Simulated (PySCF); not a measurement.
Structure and vertical S1–T1 gap

Computed, not measured: TDA CAM-B3LYP/def2-TZVPD excited states, vertical, gas phase (PySCF). Geometry: PBE0-D3(BJ)/def2-TZVP.

Each molecule in one low-energy conformer.

Task: How does the vertical S1–T1 gap change along this series?
- CC(C)N (H on N replaced by iPr)
- C=CCN (H on N replaced by allyl)
- NC1CC1 (H on N replaced by cPr)
- NCC(F)(F)F (H on N replaced by CH2CF3)

Result: 
| molecule | S1 (eV) | S1 from | f(S1) | T1 (eV) | T1 from | S1 − T1 (eV) | S0–T1 spin-orbit coupling (cm⁻¹) | S1–T1 spin-orbit coupling (cm⁻¹) |
| --- | --- | --- | --- | --- | --- | --- | --- | --- |
| CC(C)N | 6.02 | HOMO→LUMO | 0.015 | 5.76 | HOMO→LUMO | 0.26 | 9.25 | 0.00 |
| C=CCN | 6.02 | HOMO→LUMO | 0.021 | 4.47 | HOMO−1→LUMO+1 / HOMO−1→LUMO+2 | 1.55 | 0.14 | 2.54 |
| NC1CC1 | 5.93 | HOMO→LUMO | 0.028 | 5.69 | HOMO→LUMO | 0.24 | 10.31 | 0.19 |
| NCC(F)(F)F | 6.35 | HOMO→LUMO | 0.015 | 6.06 | HOMO→LUMO | 0.30 | 6.19 | 0.08 |

The vertical S1–T1 gap is lowest for NC1CC1 and highest for C=CCN.

Time and hardware: 4 timed runs behind this (inputs of 10 to 13 atoms) needed 21 to 51 s of wall time each, on one thread of Arm Neoverse V1. The hosts were shared with other jobs.
